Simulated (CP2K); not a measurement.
**C2H6OS (dimethyl sulfoxide) at IPEA1-xTB**

Aim: the energy difference between two shapes of C2H6OS (dimethyl sulfoxide) at IPEA1-xTB, from 2 runs. 

The calculation is run with CP2K 2026.2.

### 1 The system as given

C2H6OS: 10 atoms, total charge 0, spin state singlet. As SMILES, `CS(C)=O`. The coordinates come from a GFN2-xTB relaxation.

Bond lengths: C1–S2 1.851 Å, S2–C3 1.851 Å, S2–O4 1.461 Å, C1–H5 1.085 Å, C1–H6 1.084 Å, C1–H7 1.084 Å, C3–H8 1.083 Å, C3–H9 1.084 Å, C3–H10 1.085 Å. Some angles: C1–S2–C3 94.6°, C1–S2–O4 105.9°, C3–S2–O4 105.9°, S2–C1–H5 107.5°, S2–C1–H6 109.6°, S2–C1–H7 108.7°, S2–C3–H8 109.6°, S2–C3–H9 108.6°, S2–C3–H10 107.5°, H5–C1–H6 109.7°.

### 2 Energy and forces at IPEA1-xTB

The input, molecule.xyz:

```xyz
10

C     -0.552660     1.037760    -0.719450
S      0.389890    -0.549900    -0.854150
C      0.689940    -0.700900     0.965890
O     -0.597940    -1.575210    -1.183640
H     -0.896530     1.299410    -1.714730
H     -1.404890     0.899740    -0.063760
H      0.112120     1.805710    -0.341660
H     -0.257010    -0.695060     1.492080
H      1.318930     0.122760     1.282920
H      1.198160    -1.644290     1.136500
```

The input, molecule.inp:

```
&FORCE_EVAL
  METHOD QUICKSTEP
  &DFT
    &QS
      METHOD XTB
      EPS_DEFAULT 1.0E-10
      &XTB
        GFN_TYPE TBLITE
        &TBLITE
          METHOD IPEA1
        &END TBLITE
        CHECK_ATOMIC_CHARGES F
      &END XTB
    &END QS
    &POISSON
      PERIODIC NONE
      POISSON_SOLVER ANALYTIC
    &END POISSON
    &SCF
      SCF_GUESS ATOMIC
      EPS_SCF 1.0E-07
      MAX_SCF 150
      ADDED_MOS 4
      &DIAGONALIZATION
        ALGORITHM STANDARD
      &END DIAGONALIZATION
      &MIXING
        METHOD DIRECT_P_MIXING
        ALPHA 0.4
      &END MIXING
    &END SCF
    &PRINT
      &MOMENTS
        PERIODIC F
        REFERENCE COM
        MAX_MOMENT 1
      &END MOMENTS
      &MO ON
        ENERGIES T
        OCCUPATION_NUMBERS T
        NDIGITS 6
        &EACH
          QS_SCF 0
        &END EACH
        ADD_LAST NUMERIC
      &END MO
      &HIRSHFELD OFF
      &END HIRSHFELD
    &END PRINT
  &END DFT
  &SUBSYS
    &CELL
      ABC 10.7 11.4 11.2
      PERIODIC NONE
    &END CELL
    &TOPOLOGY
      COORD_FILE_NAME molecule.xyz
      COORD_FILE_FORMAT XYZ
      &CENTER_COORDINATES
      &END CENTER_COORDINATES
    &END TOPOLOGY
  &END SUBSYS
  &PRINT
    &FORCES ON
    &END FORCES
  &END PRINT
&END FORCE_EVAL

&GLOBAL
  PROJECT_NAME molecule
  RUN_TYPE ENERGY_FORCE
  PRINT_LEVEL MEDIUM
&END GLOBAL
```

Command:

```bash
$ OMP_NUM_THREADS=1 cp2k.psmp -i molecule.inp -o molecule.out
```

Log:

```text
CP2K| version string:                                       CP2K version 2026.2
[...]
 GLOBAL| Method name                                                        CP2K
[...]
 GLOBAL| Run type                                                   ENERGY_FORCE
[...]
                             - Atoms:                                         10
[...]
                             - Spherical basis functions:                     36
[...]
 Number of electrons:                                                         26
[...]
  *** SCF run converged in    19 steps ***
[...]
  Fermi energy:                                                -0.24509501935431
[...]
 TB_DIPOLE| Moment [Debye]          1.24878020       2.19425430       1.34333940
 TB_DIPOLE| Derivative [a.u.]       0.00000000       0.00000000       0.00000000
[...]
 ENERGY| Total FORCE_EVAL ( QS ) energy [hartree]            -16.654976340765391
 FORCES| Atomic forces [hartree/bohr]
 FORCES|   Atom     x               y               z               |f|
 FORCES|      1  6.30451654E-03 -3.31591028E-03 -3.49438749E-03   7.93428848E-03
 FORCES|      2 -6.33560074E-03  1.53435309E-02  2.02790928E-02   2.62069720E-02
 FORCES|      3  4.38783615E-03  4.52437609E-04 -7.16771821E-03   8.41629314E-03
 FORCES|      4 -4.60668930E-03 -8.49486251E-03 -5.38582658E-03   1.10630648E-02
 FORCES|      5  1.37533743E-03 -2.49603953E-03 -2.64696428E-03   3.88949692E-03
 FORCES|      6 -3.22239594E-04 -3.76300442E-03  2.68974357E-03   4.63667565E-03
 FORCES|      7  2.13510116E-03  4.88516574E-04  1.37573717E-03   2.58649534E-03
 FORCES|      8 -4.43842047E-03  1.14314213E-03 -1.82829787E-03   4.93447295E-03
 FORCES|      9  7.76375410E-04  2.39373978E-03 -4.74220213E-04   2.56078771E-03
 FORCES|     10  7.23783416E-04 -1.75155020E-03 -3.34715888E-03   3.84646111E-03
 FORCES| Sum     7.37257477E-18  3.90312782E-18  3.38271078E-17
 FORCES| Total atomic force                                       3.48405294E-17
[...]
```

It took 0.51 s on 1 thread of Arm Neoverse N1, shared host; peak memory 0.14 GiB.

### 3 The distorted shape at the same level

The input, molecule.xyz:

```xyz
10

C     -0.611529     1.073781    -0.763160
S      0.318222    -0.501324    -0.880806
C      0.671606    -0.698620     1.084345
O     -0.732581    -1.473130    -1.093470
H     -0.911832     1.147024    -1.499744
H     -1.350965     0.837133    -0.172003
H      0.107426     1.785376    -0.271936
H     -0.167850    -0.655450     1.492037
H      1.373560     0.146476     1.402997
H      1.140170    -1.572456     1.060071
```

The input, qs.inp:

```
&GLOBAL
   PROJECT_NAME qs
   RUN_TYPE ENERGY_FORCE
   PRINT_LEVEL MEDIUM
&END GLOBAL

&FORCE_EVAL
   METHOD Quickstep
   &DFT
      CHARGE 0
      MULTIPLICITY 1
      &QS
         METHOD XTB
         EPS_DEFAULT 1.0E-10
         &XTB
            GFN_TYPE TBLITE
            &TBLITE
               METHOD IPEA1
            &END TBLITE
            CHECK_ATOMIC_CHARGES F
         &END XTB
      &END QS
      &POISSON
         PERIODIC NONE
         POISSON_SOLVER ANALYTIC
      &END POISSON
      &SCF
         SCF_GUESS ATOMIC
         EPS_SCF 1.0E-07
         MAX_SCF 150
         ADDED_MOS 4
         &DIAGONALIZATION
            ALGORITHM STANDARD
         &END DIAGONALIZATION
         &MIXING
            METHOD DIRECT_P_MIXING
            ALPHA 0.4
         &END MIXING
      &END SCF
      &PRINT
         &MOMENTS
            PERIODIC F
            REFERENCE COM
            MAX_MOMENT 1
         &END MOMENTS
         &MO ON
            ENERGIES T
            OCCUPATION_NUMBERS T
            NDIGITS 6
            &EACH
               QS_SCF 0
            &END EACH
            ADD_LAST NUMERIC
         &END MO
         &HIRSHFELD OFF
         &END HIRSHFELD
      &END PRINT
   &END DFT
   &SUBSYS
      &CELL
         ABC [angstrom] 10.7 11.4 11
         PERIODIC NONE
      &END CELL
      &TOPOLOGY
         COORD_FILE_NAME molecule.xyz
         COORD_FILE_FORMAT XYZ
         &CENTER_COORDINATES
         &END CENTER_COORDINATES
      &END TOPOLOGY
   &END SUBSYS
   &PRINT
      &FORCES ON
      &END FORCES
   &END PRINT
&END FORCE_EVAL
```

Command:

```bash
$ OMP_NUM_THREADS=1 cp2k.psmp -i qs.inp -o qs.out
```

Log:

```text
CP2K| version string:                                       CP2K version 2026.2
[...]
 GLOBAL| Method name                                                        CP2K
[...]
 GLOBAL| Run type                                                   ENERGY_FORCE
[...]
                             - Atoms:                                         10
[...]
                             - Spherical basis functions:                     36
[...]
 Number of electrons:                                                         26
[...]
  *** SCF run converged in    19 steps ***
[...]
  Fermi energy:                                                -0.25290170203437
[...]
 TB_DIPOLE| Moment [Debye]          1.27957663       2.11700793       1.14210560
 TB_DIPOLE| Derivative [a.u.]       0.00000000       0.00000000       0.00000000
[...]
 ENERGY| Total FORCE_EVAL ( QS ) energy [hartree]            -16.457985524096777
 FORCES| Atomic forces [hartree/bohr]
 FORCES|   Atom     x               y               z               |f|
 FORCES|      1  3.51285685E-01 -3.58876801E-02  5.32930845E-01   6.39300276E-01
 FORCES|      2  2.13798160E-02  1.41014431E-02  6.35424309E-02   6.85097639E-02
 FORCES|      3  1.58788263E-01  1.18225675E-01 -1.31598624E-01   2.37716681E-01
 FORCES|      4 -1.98386751E-02 -2.78927172E-02 -1.29272639E-02   3.65881245E-02
 FORCES|      5 -2.25913111E-01  8.42156007E-02 -6.12697908E-01   6.58428225E-01
 FORCES|      6 -1.01620622E-01 -3.00093456E-02  1.00350395E-01   1.45936677E-01
 FORCES|      7 -2.27541375E-02 -7.81101888E-03 -2.11335639E-02   3.20217163E-02
 FORCES|      8 -1.86596976E-01  8.24234650E-03  8.92650383E-02   2.07013562E-01
 FORCES|      9 -2.43345351E-02 -2.84948861E-02 -1.27581394E-02   3.95840656E-02
 FORCES|     10  4.96042929E-02 -9.46894178E-02  5.02678973E-03   1.07013739E-01
 FORCES| Sum     5.41233725E-16 -4.16333634E-17 -6.15826834E-16
 FORCES| Total atomic force                                       8.20920198E-16
[...]
```

It took 0.51 s on 1 thread of Arm Neoverse N1, shared host; peak memory 0.14 GiB.

### 4 Outcome

Level: IPEA1-xTB.

```
                                                  quantity         value
                                 first shape: total energy  -16.65498 Eh
    first shape: dipole moment (from atomic charges alone)        2.86 D
                                  first shape: HOMO energy     -11.39 eV
                                  first shape: LUMO energy      -5.77 eV
                                first shape: HOMO–LUMO gap       5.62 eV
                     first shape: largest force on an atom    1.348 eV/Å
                             distorted shape: total energy  -16.45799 Eh
distorted shape: dipole moment (from atomic charges alone)        2.72 D
                              distorted shape: HOMO energy     -11.26 eV
                              distorted shape: LUMO energy      -5.99 eV
                            distorted shape: HOMO–LUMO gap       5.27 eV
                 distorted shape: largest force on an atom   33.858 eV/Å
                    energy change with the atoms displaced      5.360 eV
```

**Reading.** With the atoms displaced the energy rises by 5.36 eV (517 kJ/mol). The first shape isn't relaxed at this level, so the change isn't measured from a minimum. The largest force (first shape) is 1.35 eV/Å: the shape isn't a stationary point for this species at this level. The dipole (first shape) comes from point charges on the atoms alone, without atomic dipoles, so it is partial. The dipole (distorted shape) comes from point charges on the atoms alone, without atomic dipoles, so it is partial.
